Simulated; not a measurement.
This script makes vertical energies of changing the electron count of C3H6S, SMILES SC1CC1 with the program through its Python package.

The script, `ip_c3h6s.py`:
```python
'''Removing and adding an electron on C3H6S at fixed geometry.'''

import dft as az
from rdkit import Chem
from rdkit.Chem import AllChem

BASIS = 'def2-SVPD'
XC = 'CAM-B3LYP'


def energy_of(molecule, charge=0, unpaired=0):
    calc = molecule.calculation().basis(gaussian=BASIS).functional(XC)
    if charge:
        calc = calc.charge(charge)
    if unpaired:
        calc = calc.spin('collinear', total=unpaired)
    return calc.run().report['free_energy_ev']

# start geometry from RDKit
rd = Chem.AddHs(Chem.MolFromSmiles('SC1CC1'))
AllChem.EmbedMolecule(rd, randomSeed=415)
AllChem.UFFOptimizeMolecule(rd)
molecule = az.Crystal.molecule()
for atom, xyz in zip(rd.GetAtoms(), rd.GetConformer().GetPositions()):
    molecule = molecule.atom(atom.GetSymbol(), xyz.round(5).tolist())

# delta-SCF style differences, no relaxation
parent = energy_of(molecule, 0, 0)
cation = energy_of(molecule, 1, 1)
print(f'E(N)   = {parent:.5f} eV')
print(f'E(N-1) = {cation:.5f} eV  (1 unpaired)')
print(f'vertical ionisation energy {cation - parent:.3f} eV')
anion = energy_of(molecule, -1, 1)
print(f'E(N+1) = {anion:.5f} eV  (1 unpaired)')
print(f'vertical electron affinity {parent - anion:.3f} eV' + ('' if anion < parent else ' (unbound in this basis)'))
print(f'fundamental gap IP - EA = {cation + anion - 2 * parent:.3f} eV')
```

What does it cost to change the electron count at this fixed geometry?

At this unrelaxed geometry removing an electron costs 9.12 eV and an added one is unbound in this basis (by 1.63 eV).

The output:

```console
$ python ip_c3h6s.py
E(N)   = -14035.98871 eV
E(N-1) = -14026.86521 eV  (1 unpaired)
vertical ionisation energy 9.123 eV
E(N+1) = -14034.35722 eV  (1 unpaired)
vertical electron affinity -1.631 eV (unbound in this basis)
fundamental gap IP - EA = 10.755 eV
```

Total energies depend on the basis set; only differences at equal settings carry meaning. The geometry is a force-field or estimated start, not a minimum of this method, and the basis set is short of its limit. All parts are taken at fixed geometry, without zero-point energy. At an unrelaxed start these energies can be a whole eV from those at the minimum, and a small affinity can change sign. A negative electron affinity means that the anion is unbound here; its size hangs on the basis and tends to about zero as the basis grows, and so does its part in any gap built on it. Finished in 55 s on 1 thread of Intel(R) Xeon(R) Platinum 8259CL CPU @ 2.50GHz (Skylake/Cascade Lake), on a shared host, peak memory 0.69 GiB.

(Lines on the test bed's own set-up are left out of the output.)
